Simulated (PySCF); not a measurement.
Estimate the missing entries of this data sheet.

Compound: C3H8N (doublet state).
Atom-mapped SMILES: `[CH3:1][CH2:2][CH:3][NH2:4]` (hydrogens: H5, H6, H7 on C1; H8, H9 on C2; H10 on C3; H11, H12 on N4)

Geometry (PBE0-D3(BJ)/def2-SVP, Å), atoms numbered from 1 in this order:
```xyz
12
C3H8N angstrom
C      1.3827   -0.3609    0.5227
C      0.4515    0.6883   -0.0957
C     -0.8107    0.1331   -0.6637
N     -1.7491   -0.3832    0.2289
H      2.2823    0.1007    0.9605
H      1.7101   -1.0901   -0.2348
H      0.8620   -0.9208    1.3143
H      0.9874    1.2371   -0.8878
H      0.2038    1.4439    0.6756
H     -0.7696   -0.3819   -1.6302
H     -1.9234    0.2043    1.0404
H     -2.6246   -0.6719   -0.1939
```

```tsv
property	level	value
point group	PBE0-D3(BJ)/def2-SVP	?
rotational constants A, B, C	PBE0-D3(BJ)/def2-SVP	?
dipole moment	PBE0-D3(BJ)/def2-SVP	1.14 D
isotropic g value	unrestricted B3LYP/IGLO-III on C N, pcH-1 on H, mean-field spin–orbit	2.00270
spin squared ⟨S²⟩	unrestricted B3LYP/IGLO-III on C N, pcH-1 on H	0.754
largest isotropic hyperfine couplings (means over sets of like nuclei)	unrestricted B3LYP/IGLO-III on C N, pcH-1 on H	?
```

The electronic properties come from PySCF, for the isolated species, density fitting. Couplings of like nuclei are plain means over topologically equivalent atoms, as if these changed places fast (by rotation of a methyl-like group, say); in this geometry the members of some sets differ.

Problem. What are the largest isotropic hyperfine couplings (means over sets of like nuclei)?

Solution. 13C +133.5 (C3), 13C +63.4 (C1), 1H -33.8 (H10), 1H +23.2 (H8/H9), 13C -13.4 (C2) MHz.

Problem. What is the point group?

Solution. C1.

Problem. Give the rotational constants A, B, C.

Solution. 16.291, 4.750, 4.253 GHz.

A dipole of 1.14 D is allowed in C1, and pure rotational transitions are dipole-allowed. In atomic units the dipole is 0.45 e·bohr (1 au = 2.5417 D). At 9.50 GHz, hν = g·μB·B₀ (B₀ the magnetic field) puts the centre of the isotropic spectrum, to first order, at 338.9 mT. With B = h/(8π²I), that is 505.379 GHz u Å² over I, the principal moments of inertia are 31.0, 106.4 and 118.8 u Å² (most abundant isotopes). The rotational constants make it an asymmetric top with κ = (2B − A − C)/(A − C) = -0.92, nearer the prolate limit (−1).

One conformer stands for the species.

Of two timed runs behind this (inputs of 12 atoms), the shorter took 22 s of wall time and the longer 39 s, on one thread (processor not recorded). Of these: PBE0-D3(BJ)/def2-SVP geometry optimisation, 39 s.
